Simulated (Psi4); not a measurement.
**r2SCAN/cc-pVTZ (Cholesky decomposition, cholesky tolerance 1e-05, sweep point 7) run of AlH (SMILES [AlH])**

Aim: the vertical ionisation energy of AlH at r2SCAN/cc-pVTZ (Cholesky decomposition, cholesky tolerance 1e-05, sweep point 7), from 2 runs. 

The calculation is run with Psi4 1.11.

## (1) The system as given

AlH: 2 atoms, total charge 0, spin state singlet. SMILES: `[AlH]`. Geometry: a GFN2-xTB relaxation, a rough one for these elements and not checked as a minimum.

Bond lengths: Al1–H2 1.613 Å.

## (2) The energy at r2SCAN/cc-pVTZ (Cholesky decomposition, cholesky tolerance 1e-05, sweep point 7)

File input.inp:

```
memory 1.6 GB

molecule {
  0 1
  Al     0.00000000     0.00000000     0.00000000
  H      0.00000000     0.00000000     3.04901641
  units bohr
  symmetry c1
}

set puream true
set scf_type cd
set dft_radial_points 99
set dft_spherical_points 590
set cholesky_tolerance 1e-05

e, wfn = energy('r2scan/cc-pVTZ', return_wfn=True)
```

Run with:

```sh
psi4 -i input.inp -o input.out -n 1
```

input.out:

```text
[...]
  Running in c1 symmetry.
[...]
  Nuclear repulsion =    4.263670066636342
[...]
  Multiplicity = 1
[...]
  Nalpha       = 7
  Nbeta        = 7
[...]
    Number of basis functions: 48
[...]
   @RKS iter   1:  -242.91874949070720   -3.04867e-01   4.42142e-03 ADIIS/DIIS
[...]
   @RKS iter   6:  -242.94395431110325   -6.96549e-08   5.00523e-07 DIIS
[...]
    Orbital Energies [Eh]
    ---------------------
    Doubly Occupied:
       1A    -55.783061     2A     -4.075971     3A     -2.616406
       4A     -2.616406     5A     -2.606995     6A     -0.342797
       7A     -0.185392
[...]
  @RKS Final Energy:  -242.94395431110325
   => Energetics <=
    Nuclear Repulsion Energy =              4.2636700666363421
    One-Electron Energy =                -345.8875221751687832
    Two-Electron Energy =                 117.5992738602586201
    DFT Exchange-Correlation Energy =     -18.9193760628294427
    Empirical Dispersion Energy =           0.0000000000000000
    VV10 Nonlocal Energy =                  0.0000000000000000
    Total Energy =                       -242.9439543111032549
[...]
 Multipole Moments:
 ------------------------------------------------------------------------------------
     Multipole            Electronic (a.u.)      Nuclear  (a.u.)        Total (a.u.)
 ------------------------------------------------------------------------------------
 L = 1.  Multiply by 2.5417464519 to convert [e a0] to [Debye]
 Dipole X            :          0.0000000            0.0000000            0.0000000
 Dipole Y            :          0.0000000            0.0000000            0.0000000
 Dipole Z            :         -1.4381172            1.5119950            0.0738778
 Magnitude           :                                                    0.0738778
[...]
```

It took 7.2 s on 1 thread of Intel Xeon Platinum 8488C (Sapphire Rapids), shared host; peak memory 0.85 GiB.

## (3) The doublet cation at the same level

File input.inp:

```
memory 1600 MB

molecule molecule1 {
  1 2
  Al     0.00000000     0.00000000     0.00000000
  H      0.00000000     0.00000000     3.04901641
  units bohr
  symmetry c1
}

set {
  basis                cc-pVTZ
  reference            uks
  puream               true
  scf_type             cd
  dft_radial_points    99
  dft_spherical_points 590
  cholesky_tolerance   1e-05
  maxiter              150
}

energy("r2scan")
```

Run with:

```sh
psi4 input.inp input.out -n 1
```

input.out:

```text
[...]
  Running in c1 symmetry.
[...]
  Nuclear repulsion =    4.263670066636342
[...]
  Multiplicity = 2
[...]
  Nalpha       = 7
  Nbeta        = 6
[...]
    Number of basis functions: 48
[...]
   @UKS iter   1:  -242.62559731247975   -1.17147e-02   3.55423e-03 DIIS/ADIIS
[...]
   @UKS iter   8:  -242.65024559644823   -7.31785e-09   8.47558e-08 DIIS
[...]
   @S^2 Observed:                7.626343209E-01
[...]
    Orbital Energies [Eh]
    ---------------------
    Alpha Occupied:
       1A    -56.114885     2A     -4.402767     3A     -2.942776
       4A     -2.942776     5A     -2.936560     6A     -0.634311
       7A     -0.491074
    Alpha Virtual:
       8A     -0.338528     9A     -0.338528    10A     -0.190178
      11A     -0.085815    12A     -0.085815    13A     -0.063261
      14A     -0.056789    15A     -0.056786    16A     -0.013187
      17A      0.025794    18A      0.025794    19A      0.107002
      20A      0.199206    21A      0.389953    22A      0.389953
      23A      0.449869    24A      0.449869    25A      0.470296
[...]
  @UKS Final Energy:  -242.65024559644823
   => Energetics <=
    Nuclear Repulsion Energy =              4.2636700666363421
    One-Electron Energy =                -341.5178696358018442
    Two-Electron Energy =                 113.2991413326813870
    DFT Exchange-Correlation Energy =     -18.6951873599641090
    Empirical Dispersion Energy =           0.0000000000000000
    VV10 Nonlocal Energy =                  0.0000000000000000
    Total Energy =                       -242.6502455964482294
[...]
 Multipole Moments:
 ------------------------------------------------------------------------------------
     Multipole            Electronic (a.u.)      Nuclear  (a.u.)        Total (a.u.)
 ------------------------------------------------------------------------------------
 L = 1.  Multiply by 2.5417464519 to convert [e a0] to [Debye]
 Dipole X            :         -0.0000000            0.0000000           -0.0000000
 Dipole Y            :         -0.0000000            0.0000000           -0.0000000
 Dipole Z            :         -1.6730728            1.5119950           -0.1610778
 Magnitude           :                                                    0.1610778
[...]
```

Wall time 9 s (1 thread of Intel Xeon Platinum 8488C (Sapphire Rapids), shared host); peak memory 0.85 GiB.

## (4) What came out

Level: r2SCAN/cc-pVTZ (Cholesky decomposition, cholesky tolerance 1e-05, sweep point 7).

```
                                          quantity          value
                         singlet AlH: total energy  -242.94395 Eh
                        singlet AlH: dipole moment         0.19 D
                          singlet AlH: HOMO energy       -5.04 eV
                          singlet AlH: LUMO energy       -2.35 eV
                        singlet AlH: HOMO–LUMO gap        2.69 eV
                      doublet cation: total energy  -242.65025 Eh
doublet cation: HOMO energy (highest over α and β)      -13.36 eV
 doublet cation: LUMO energy (lowest over α and β)      -10.72 eV
                              doublet cation: ⟨S²⟩          0.763
vertical ionisation energy (to the doublet cation)       7.992 eV
```

What this shows: The vertical ionisation energy comes to 7.99 eV (771 kJ/mol). −ε(HOMO) before ionisation, 5.04 eV, is 2.95 eV below this ionisation energy.
